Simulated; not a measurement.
Input:

Input:
```yaml
crystal:
  periodic: [false, false, false]
  atoms:
    - {symbol: Si, position_ang: [0.20414072, 0.20286864, 0.20136066]}
    - {symbol: H, position_ang: [-0.64839217, -0.62787269, 1.08263912]}
    - {symbol: H, position_ang: [-0.64575982, 1.10753327, -0.64310655]}
    - {symbol: H, position_ang: [1.07020308, -0.67000440, -0.61179307]}
basis:
  gaussian:
    orbitals: def2-TZVP
hamiltonian:
  xc: b3lyp
  dispersion: d3bj
total_charge: -1
relax: {f_tol: 0.002, max_steps: 150}
```

Problem. Predict the final energy.

Solution. -291.31068 Eh (B3LYP-D3(BJ)/def2-TZVP). The basis has 55 functions.
